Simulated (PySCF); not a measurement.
Gas-phase reaction: SiH₂F₂ + 2 CH₂CHF = CH₃SiF₃ + HF + C₃H₄ (propyne)

Method: PySCF energies plus ideal-gas RRHO corrections (1 bar). † marks an energy on the PBE0/def2-TZVP geometry and frequencies; other levels use their own. CCSD(T) freezes the core. 6-31G* has spherical d functions here. All species are closed-shell singlets. CCSD(T) isn't extrapolated to the basis-set limit; its ΔH°(298 K) is -247.8 kJ in def2-SVP and -296.7 kJ in def2-TZVPP. The harmonic model lacks anharmonicity and excited electronic states, which grow with temperature; levels with a mode under 35 cm⁻¹ are left out. Internal rotation in CH₃SiF₃ is treated as a harmonic vibration of one conformer, which makes the entropy rough.

ΔH° and ΔS° at 298 K: BLYP/def2-TZVP† -243 kJ, -31 J/K; CCSD(T)/def2-TZVPP† -297 kJ, -31 J/K; HF/6-31G* -244 kJ, -33 J/K; PBE0/def2-QZVP† -279 kJ, -31 J/K; PBE0/def2-SVP† -226 kJ, -31 J/K.

### Question
With the heat capacities included, give log10 K (1 bar) at 600, 1000, 1600, 1800, 2000 K from BLYP/def2-TZVP†, CCSD(T)/def2-TZVPP†, HF/6-31G*, PBE0/def2-QZVP†, PBE0/def2-SVP†.

### Answer
```
T (K)  BLYP/def2-TZVP†  CCSD(T)/def2-TZVPP†  HF/6-31G*  PBE0/def2-QZVP†  PBE0/def2-SVP†
-----  ---------------  -------------------  ---------  ---------------  --------------
600               19.8                 24.4       19.8             22.9            18.2
1000              11.5                 14.3       11.6             13.4            10.6
1600               7.0                  8.7        7.0              8.1             6.4
1800               6.1                  7.7        6.2              7.1             5.6
2000               5.4                  6.8        5.5              6.4             5.0
```
